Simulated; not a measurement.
Program: an electronic-structure code.

Input file:

```yaml
crystal:
  periodic: [false, false, false]
  atoms:
    - { symbol: C, position_ang: [-0.327199, 0.988807, -0.830792] }
    - { symbol: C, position_ang: [0.309258, -0.048864, 0.003899] }
    - { symbol: "N", position_ang: [1.450003, -0.521106, 0.293806] }
    - { symbol: C, position_ang: [0.201558, -1.139567, 0.964431] }
    - { symbol: H, position_ang: [-1.051035, 0.524465, -1.532006] }
    - { symbol: H, position_ang: [-0.906562, 1.688662, -0.193734] }
    - { symbol: H, position_ang: [0.430538, 1.555971, -1.406027] }
    - { symbol: H, position_ang: [-0.083678, -2.158268, 0.639496] }
    - { symbol: H, position_ang: [0.065618, -0.9364, 2.043727] }
basis:
  gaussian: { orbitals: def2-SVP }
hamiltonian:
  xc: pbe
  dispersion: d4
neb:
  order_check: false
  images: 8
  f_tol: 0.05
  max_iterations: 8
  climbing: false
  final_atoms:
    - { symbol: C, position_ang: [-0.38301791, 0.93056715, -0.81917651] }
    - { symbol: C, position_ang: [-0.03283499, -0.10341365, 0.15863454] }
    - { symbol: "N", position_ang: [1.25284188, -0.65500081, 0.74304319] }
    - { symbol: C, position_ang: [-0.19576889, -0.95141355, 1.122629] }
    - { symbol: H, position_ang: [-1.46814325, 1.15052912, -0.81127088] }
    - { symbol: H, position_ang: [0.1809532, 1.86131964, -0.59142141] }
    - { symbol: H, position_ang: [-0.08838715, 0.62640794, -1.84688252] }
    - { symbol: H, position_ang: [1.55721472, -1.43000247, 0.11179091] }
    - { symbol: H, position_ang: [-0.73435661, -1.47529336, 1.91545368] }
  initial_path: idpp
  relax_end_points: true
```

Command:

```bash
$ dft run input.yaml --threads 1 --pin off --max-ram 2048MiB --backend cpu --events-out ev --progress --plain --runs-dir out
```

Question: What does the program answer?

Answer: The program refused the input.

```
Error: invalid value for `basis.gaussian`: such a run doesn't read neb.relax_end_points; remove what it names
```

Cost: the PBE-D4/def2-SVP path search behind this (9 atoms in its input) lasted 0.05 s of wall time on one thread of Intel Xeon at 2.7 GHz. The host was shared with other jobs. The program was a development build.
